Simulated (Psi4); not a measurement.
# CH4BN− (SMILES [H]/N=C/[BH2-]): UHF-D3(BJ)/6-31+G(d,p) (density fitting, Cartesian functions)

Aim: the electrostatic solvation energy at fixed shape (C-PCM, benzene) of CH4BN− at UHF-D3(BJ)/6-31+G** (density fitting, Cartesian functions), from 2 runs. 

Program for the calculation: Psi4 1.11.

3 further runs of the same task are left out: 2 that didn't finish, 1 set aside as unsound or not needed.

## (1) The system as given

CH4BN− has 7 atoms, charge -1, and is taken as a doublet. As SMILES, `[H]/N=C/[BH2-]`. Geometry: relaxed at GFN2-xTB.

Bond lengths: B1–C2 1.492 Å, C2–N3 1.338 Å, B1–H4 1.195 Å, B1–H5 1.208 Å, C2–H6 1.124 Å, N3–H7 1.032 Å. Angles: B1–C2–N3 126.5°, B1–C2–H6 116.6°, N3–C2–H6 116.9°, C2–B1–H4 123.7°, C2–B1–H5 119.3°, C2–N3–H7 111.7°, H4–B1–H5 117.0°.

## (2) Energy and one-electron properties at UHF-D3(BJ)/6-31+G(d,p) (density fitting, Cartesian functions)

The input, ch4bn.xyz:

```xyz
7
CH4BN
B     -0.883400     0.339750    -0.602150
C      0.302150     0.034770     0.251580
N      0.909370    -1.151110     0.377660
H     -1.434550    -0.471460    -1.285810
H     -1.328490     1.462600    -0.617680
H      0.727020     0.888520     0.846320
H      1.707900    -1.103070     1.030090
```

The input, run.py:

```python
import psi4

psi4.set_memory('1600 MB')
psi4.set_num_threads(1)
psi4.core.set_output_file('ch4bn.out', False)

with open('ch4bn.xyz') as f:
    atoms = ''.join(f.readlines()[2:])
molecule = psi4.geometry('-1 2\n' + atoms + 'symmetry c1')

options = {'basis': '6-31+G**', 'reference': 'uhf', 'scf_type': 'disk_df'}
psi4.set_options(options)

e_tot, wfn = psi4.energy('hf-d3bj2b', molecule=molecule, return_wfn=True)
psi4.oeprop(wfn, 'DIPOLE', 'MULLIKEN_CHARGES', 'WIBERG_LOWDIN_INDICES', title='HF-D3BJ2B')
print(f'total energy {e_tot:.8f} hartree = {e_tot * 27.211386:.5f} eV')
```

Run with:

```console
$ python run.py
```

ch4bn.out:

```text
[...]
  Running in c1 symmetry.
[...]
  Nuclear repulsion =   56.828101031965019
[...]
  Multiplicity = 2
[...]
  Nalpha       = 12
  Nbeta        = 11
[...]
    Number of basis functions: 77
[...]
   @DF-UHF iter   1:  -119.14030698982414   -9.93982e-01   6.70598e-03 DIIS/ADIIS
[...]
   @DF-UHF iter  12:  -119.31591944753293   -1.54807e-07   9.68654e-07 DIIS
[...]
   @S^2 Observed:                8.464823930E-01
[...]
    Orbital Energies [Eh]
    ---------------------
    Alpha Occupied:
       1A    -15.364820     2A    -11.031843     3A     -7.333971
       4A     -0.981984     5A     -0.636768     6A     -0.447807
       7A     -0.445723     8A     -0.301152     9A     -0.293451
      10A     -0.244657    11A     -0.205782    12A     -0.038724
    Alpha Virtual:
      13A      0.188030    14A      0.219399    15A      0.227761
      16A      0.229409    17A      0.249207    18A      0.283658
      19A      0.304899    20A      0.372164    21A      0.390123
      22A      0.392549    23A      0.414313    24A      0.444421
      25A      0.485006    26A      0.549776    27A      0.559392
[...]
  @DF-UHF Final Energy:  -119.31591944753293
   => Energetics <=
    Nuclear Repulsion Energy =             56.8281010319650193
    One-Electron Energy =                -277.8714540789929970
    Two-Electron Energy =                 101.7588240422808070
    Total Energy =                       -119.3159194475329343
  UHF NO Occupations:
  HONO-2 :   10  A 1.9984587
  HONO-1 :   11  A 1.9550682
[...]
 Multipole Moments:
 ------------------------------------------------------------------------------------
     Multipole            Electronic (a.u.)      Nuclear  (a.u.)        Total (a.u.)
 ------------------------------------------------------------------------------------
 L = 1.  Multiply by 2.5417464519 to convert [e a0] to [Debye]
 Dipole X            :          1.0453118            0.1032190            1.1485308
 Dipole Y            :         -1.1413756            1.1681636            0.0267880
 Dipole Z            :          0.4886846            0.4354101            0.9240947
 Magnitude           :                                                    1.4743784
[...]
  Mulliken Charges: (a.u.)
   Center  Symbol    Alpha    Beta     Spin     Total
       1     B     2.92628  2.10609  0.82019 -0.03237
       2     C     3.04353  3.33723 -0.29370 -0.38077
       3     N     4.06358  3.41199  0.65159 -0.47556
       4     H     0.54308  0.61120 -0.06812 -0.15428
       5     H     0.55071  0.62580 -0.07509 -0.17651
       6     H     0.49170  0.47183  0.01987  0.03647
       7     H     0.38113  0.43586 -0.05473  0.18301
   Total alpha = 12.00000, Total beta = 11.00000, Total charge = -1.00000
  Wiberg Bond Indices using Orthogonal Lowdin Orbitals:
[...]
```

Standard output:

```text
total energy -119.31591945 hartree = -3246.75154 eV
```

Wall time 2.5 s (1 thread of AMD EPYC 9R45 (Zen 5), shared host); peak memory 0.21 GiB.

Atomic charges (e):

| atom | Mulliken |
| --- | --- |
| B1 | -0.032 |
| C2 | -0.381 |
| N3 | -0.476 |
| H4 | -0.154 |
| H5 | -0.177 |
| H6 | +0.036 |
| H7 | +0.183 |

## (3) The charge distribution at UHF-D3(BJ)/6-31+G(d,p) (density fitting, Cartesian functions, C-PCM benzene)

The input, job.inp:

```
memory 1600 MB

molecule geom {
  -1 2
  B     -0.883400     0.339750    -0.602150
  C      0.302150     0.034770     0.251580
  N      0.909370    -1.151110     0.377660
  H     -1.434550    -0.471460    -1.285810
  H     -1.328490     1.462600    -0.617680
  H      0.727020     0.888520     0.846320
  H      1.707900    -1.103070     1.030090
  symmetry c1
}

set basis 6-31+G**
set reference uhf
set scf_type disk_df
set pcm true

pcm = {
  Units = Angstrom
  Medium {
    SolverType = CPCM
    Solvent = Benzene
  }
  Cavity {
    Type = GePol
    RadiiSet = UFF
    Scaling = False
    Area = 0.3
    Mode = Implicit
  }
}

result, w = energy('hf-d3bj2b', return_wfn=True)
oeprop(w, 'DIPOLE', 'MULLIKEN_CHARGES', 'WIBERG_LOWDIN_INDICES', title='HF-D3BJ2B')
```

Run with:

```console
$ psi4 -i job.inp -o job.out -n 1
```

job.out (excerpt; [...] marks lines left out):

```text
[...]
  Running in c1 symmetry.
[...]
  Nuclear repulsion =   56.828101031965019
[...]
  Multiplicity = 2
[...]
  Nalpha       = 12
  Nbeta        = 11
[...]
    Number of basis functions: 77
[...]
   @DF-UHF iter   1:  -119.21088661189538   -1.06331e+00   6.48328e-03 ADIIS/DIIS
[...]
   @DF-UHF iter  13:  -119.37148218759015   -3.33245e-08   5.21141e-07 DIIS
[...]
   @S^2 Observed:                8.434765763E-01
[...]
  @DF-UHF Final Energy:  -119.37148218759015
   => Energetics <=
    Nuclear Repulsion Energy =             56.8281010319650193
    One-Electron Energy =                -278.0664213121235662
    Two-Electron Energy =                 101.9550139534307789
    PCM Polarization Energy =              -0.0567854180766094
    Total Energy =                       -119.3714821875901464
  UHF NO Occupations:
  HONO-2 :   10  A 1.9983484
[...]
 Multipole Moments:
 ------------------------------------------------------------------------------------
     Multipole            Electronic (a.u.)      Nuclear  (a.u.)        Total (a.u.)
 ------------------------------------------------------------------------------------
 L = 1.  Multiply by 2.5417464519 to convert [e a0] to [Debye]
 Dipole X            :          1.0997053            0.1032190            1.2029243
 Dipole Y            :         -1.0162601            1.1681636            0.1519035
 Dipole Z            :          0.5697734            0.4354101            1.0051834
 Magnitude           :                                                    1.5749588
[...]
  Mulliken Charges: (a.u.)
   Center  Symbol    Alpha    Beta     Spin     Total
       1     B     2.92242  2.10207  0.82035 -0.02449
       2     C     3.04308  3.32826 -0.28518 -0.37133
       3     N     4.10270  3.45586  0.64684 -0.55856
       4     H     0.54330  0.61346 -0.07016 -0.15676
       5     H     0.54792  0.62543 -0.07751 -0.17334
       6     H     0.47848  0.45968  0.01880  0.06183
       7     H     0.36210  0.41524 -0.05314  0.22266
   Total alpha = 12.00000, Total beta = 11.00000, Total charge = -1.00000
  Wiberg Bond Indices using Orthogonal Lowdin Orbitals:
[...]
```

Wall time 3.9 s (1 thread of AMD EPYC 9R45 (Zen 5), shared host); peak memory 0.22 GiB.

Atomic charges (e):

| atom | Mulliken |
| --- | --- |
| B1 | -0.024 |
| C2 | -0.371 |
| N3 | -0.559 |
| H4 | -0.157 |
| H5 | -0.173 |
| H6 | +0.062 |
| H7 | +0.223 |

## (4) Results

Level: UHF-D3(BJ)/6-31+G** (density fitting, Cartesian functions).

| quantity | value |
| --- | --- |
| gas phase: total energy | -119.31592 Eh |
| gas phase: HOMO energy (highest over α and β) | -1.05 eV |
| gas phase: LUMO energy (lowest over α and β) | 5.12 eV |
| gas phase: dispersion energy | -82.42 kJ/mol |
| gas phase: ⟨S²⟩ | 0.846 |
| C-PCM, benzene: total energy | -119.37148 Eh |
| C-PCM, benzene: HOMO energy (highest over α and β) | -3.97 eV |
| C-PCM, benzene: LUMO energy (lowest over α and β) | 3.25 eV |
| C-PCM, benzene: dispersion energy | -82.42 kJ/mol |
| C-PCM, benzene: solvent term in the energy | -149.1 kJ/mol |
| C-PCM, benzene: ⟨S²⟩ | 0.843 |
| energy change from gas to solvent at fixed shape | -1.512 eV |

The solvent model (C-PCM, benzene) lowers the energy by 1.51 eV (−146 kJ/mol) at the same shape. It holds the electrostatic part alone, without cavity or dispersion terms. Mulliken charges (C-PCM, benzene) run from -0.56 on N3 to +0.22 on H7; in a basis this large or diffuse they mean little.
